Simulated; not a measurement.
**How the Voigt–Reuss–Hill shear modulus of diamond moves with the method**

No measured value is used here.

| level (code) | value (GPa) | cell (Å³/atom) |
|---|---|---|
| LDA | 544 | 5.51 |
| PBE | 518 | 5.70 |
| PBEsol | 528 | 5.61 |
| PBE-D3(BJ) | 530 | 5.63 |
| r²SCAN | 549 | 5.64 |
| HSE06 | 562 | 5.57 |

PBE-D3(BJ): the dispersion coefficients are held fixed in the derivatives. Each level is taken at its own relaxed cell. Cutoffs and k meshes differ between the levels. The program's density-functional and Hartree–Fock values are scalar-relativistic unless marked +SOC, with PAW data made under PBE.

The program is a code for electronic structure.
